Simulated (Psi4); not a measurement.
# BN2H5 (SMILES NBN) at wB97X-V/6-311+G(d,p)

What is the vertical singlet–triplet gap of BN2H5 at wB97X-V/6-311+G**? 

The calculation is run with Psi4 1.11.

2 further runs of the same task are left out: 2 set aside as unsound or not needed.

## Step 1: The system as given

BN2H5: 8 atoms, total charge 0, spin state singlet. As SMILES, `NBN`. The coordinates come from a PBE0-D4/def2-TZVP relaxation.

Bond lengths: N1–B2 1.409 Å, B2–N3 1.409 Å, N1–H4 1.005 Å, N1–H5 1.002 Å, B2–H6 1.200 Å, N3–H7 1.003 Å, N3–H8 1.005 Å. Angles: N1–B2–N3 122.9°, N1–B2–H6 118.5°, N3–B2–H6 118.5°, B2–N1–H4 124.5°, B2–N1–H5 121.9°, B2–N3–H7 121.9°, B2–N3–H8 124.5°, H4–N1–H5 113.6°, H7–N3–H8 113.6°.

## Step 2: A single-point energy at wB97X-V/6-311+G(d,p)

The input, bh5n2.inp:

```
memory 1600 mb

molecule m {
  0 1
  N     -0.971000     0.516500    -0.581100
  B      0.194200     0.386600     0.200500
  N      0.848200    -0.845200     0.401400
  H     -1.426800    -0.244500    -1.053400
  H     -1.423900     1.400900    -0.713700
  H      0.649700     1.368600     0.718000
  H      1.676700    -0.919800     0.960900
  H      0.545000    -1.720300     0.011600
  symmetry c1
}

set {
  basis 6-311+G**
  puream true
  e_convergence 1e-09
  d_convergence 1e-08
  scf_type pk
  dft_radial_points 99
  dft_spherical_points 590
}

energy('wb97x-v')
```

Launch:

```bash
psi4 -i bh5n2.inp -o bh5n2.out -n 1
```

bh5n2.out, cut to the lines that bear on the results:

```text
[...]
  Running in c1 symmetry.
[...]
  Nuclear repulsion =   68.852594815844668
[...]
  Multiplicity = 1
[...]
  Nalpha       = 12
  Nbeta        = 12
[...]
    Number of basis functions: 96
[...]
   @RKS iter   1:  -137.13712477396979   -5.60577e-01   9.04562e-03 ADIIS/DIIS
[...]
   @RKS iter  11:  -137.44620472995132   -1.13687e-12   1.75977e-09 DIIS
[...]
    Orbital Energies [Eh]
    ---------------------
    Doubly Occupied:
       1A    -14.380320     2A    -14.380304     3A     -6.823735
       4A     -0.995869     5A     -0.963994     6A     -0.639790
       7A     -0.624567     8A     -0.595953     9A     -0.531142
      10A     -0.438317    11A     -0.422390    12A     -0.344027
[...]
  @RKS Final Energy:  -137.44620472995132
   => Energetics <=
    Nuclear Repulsion Energy =             68.8525948158446681
    One-Electron Energy =                -321.3237815550269261
    Two-Electron Energy =                 128.5311428721631444
    DFT Exchange-Correlation Energy =     -13.6027108072224028
    Empirical Dispersion Energy =           0.0000000000000000
    VV10 Nonlocal Energy =                  0.0965499442901872
    Total Energy =                       -137.4462047299513188
[...]
 Multipole Moments:
 ------------------------------------------------------------------------------------
     Multipole            Electronic (a.u.)      Nuclear  (a.u.)        Total (a.u.)
 ------------------------------------------------------------------------------------
 L = 1.  Multiply by 2.5417464519 to convert [e a0] to [Debye]
 Dipole X            :          0.0046088           -0.2026103           -0.1980015
 Dipole Y            :          0.0096849           -0.4364850           -0.4268001
 Dipole Z            :          0.0050667           -0.2298172           -0.2247505
 Magnitude           :                                                    0.5214170
[...]
```

Wall time 2.4 min (1 thread of Intel Xeon 6975P-C (Granite Rapids), shared host); peak memory 0.85 GiB.

## Step 3: The triplet, same level

The input, bh5n2.json:

```json
{
  "schema_name": "qcschema_input",
  "schema_version": 1,
  "molecule": {
    "schema_name": "qcschema_molecule",
    "schema_version": 2,
    "symbols": ["N", "B", "N", "H", "H", "H", "H", "H"],
    "geometry": [-1.83492407, 0.97604354, -1.09811985, 0.36698481, 0.73056812, 0.37889009, 1.6028657, -1.59719652, 0.75853607, -2.69626123, -0.46203804, -1.9906375, -2.69078103, 2.64731733, -1.34869754, 1.22775506, 2.58627917, 1.35682336, 3.16850379, -1.73817009, 1.81583783, 1.02990074, -3.25089585, 0.02192082],
    "molecular_charge": 0,
    "molecular_multiplicity": 3,
    "fix_symmetry": "c1",
    "fix_com": true,
    "fix_orientation": true
  },
  "driver": "energy",
  "model": {
    "method": "wb97x-v",
    "basis": "6-311+G**"
  },
  "keywords": {
    "reference": "uks",
    "puream": true,
    "e_convergence": 1e-09,
    "d_convergence": 1e-08,
    "scf_type": "pk",
    "dft_radial_points": 99,
    "dft_spherical_points": 590,
    "maxiter": 100
  }
}
```

Launch:

```bash
psi4 --qcschema bh5n2.json -n 1 --memory 1600MB
```

stdout, cut to the lines that bear on the results:

```text
[...]
  Running in c1 symmetry.
[...]
  Nuclear repulsion =   68.852594849825280
[...]
  Multiplicity = 3
[...]
  Nalpha       = 13
  Nbeta        = 11
[...]
    Number of basis functions: 96
[...]
   @UKS iter   1:  -136.94237568745984   -3.65828e-01   7.51017e-03 ADIIS/DIIS
[...]
   @UKS iter  16:  -137.19678405875689    8.26788e-11   7.46187e-09 DIIS
[...]
   @S^2 Observed:                2.008777809E+00
[...]
    Orbital Energies [Eh]
    ---------------------
    Alpha Occupied:
       1A    -14.466641     2A    -14.466618     3A     -6.790976
       4A     -1.069696     5A     -1.042367     6A     -0.693800
       7A     -0.678789     8A     -0.659142     9A     -0.588979
      10A     -0.508380    11A     -0.454281    12A     -0.425911
      13A     -0.098119
    Alpha Virtual:
      14A      0.028880    15A      0.051145    16A      0.076739
      17A      0.100166    18A      0.135750    19A      0.138860
      20A      0.163482    21A      0.184350    22A      0.188263
      23A      0.191751    24A      0.209041    25A      0.211849
[...]
  @UKS Final Energy:  -137.19678405875689
   => Energetics <=
    Nuclear Repulsion Energy =             68.8525948498252802
    One-Electron Energy =                -320.0801070974221147
    Two-Electron Energy =                 127.4811791758531285
    DFT Exchange-Correlation Energy =     -13.5465567651343921
    Empirical Dispersion Energy =           0.0000000000000000
    VV10 Nonlocal Energy =                  0.0961057781212398
    Total Energy =                       -137.1967840587568901
[...]
 Multipole Moments:
 ------------------------------------------------------------------------------------
     Multipole            Electronic (a.u.)      Nuclear  (a.u.)        Total (a.u.)
 ------------------------------------------------------------------------------------
 L = 1.  Multiply by 2.5417464519 to convert [e a0] to [Debye]
 Dipole X            :         -0.9459376            0.2496328           -0.6963048
 Dipole Y            :         -0.5880868           -0.9127377           -1.5008246
 Dipole Z            :         -0.1635885           -0.6273890           -0.7909775
 Magnitude           :                                                    1.8338376
[...]
```

The result, in JSON:

```text
{
 "driver": "energy",
 "model": {
  "method": "wb97x-v",
  "basis": "6-311+G**"
 },
 "success": true,
 "return_result": -137.1967840587569,
 "properties": {
  "calcinfo_nbasis": 96,
  "calcinfo_nmo": 96,
  "calcinfo_nalpha": 13,
  "calcinfo_nbeta": 11,
  "calcinfo_natom": 8,
  "nuclear_repulsion_energy": 68.85259484982528,
  "return_energy": -137.1967840587569,
  "scf_one_electron_energy": -320.0801070974221,
  "scf_two_electron_energy": 127.48117917585313,
  "scf_vv10_energy": 0.0961057781212398,
  "scf_xc_energy": -13.546556765134392,
  "scf_dipole_moment": [-0.6963048283200146, -1.5008245588725697, -0.7909775443227856],
  "scf_total_energy": -137.1967840587569,
  "scf_iterations": 16
 }
}
```

It took 3.5 min on 1 thread of Intel Xeon 6975P-C (Granite Rapids), shared host; peak memory 0.86 GiB.

## Step 4: Summary of results

At wB97X-V/6-311+G**:

| quantity | value |
| --- | --- |
| singlet: total energy | -137.44620 Eh |
| singlet: dipole moment | 1.33 D |
| singlet: HOMO energy | -9.36 eV |
| singlet: LUMO energy | 1.38 eV |
| singlet: HOMO–LUMO gap | 10.75 eV |
| triplet: total energy | -137.19678 Eh |
| triplet: dipole moment | 4.66 D |
| triplet: HOMO energy (highest over α and β) | -2.67 eV |
| triplet: ⟨S²⟩ | 2.009 |
| vertical energy of the triplet above the singlet | 6.787 eV |

At this shape the triplet lies 6.79 eV (655 kJ/mol) above the singlet.
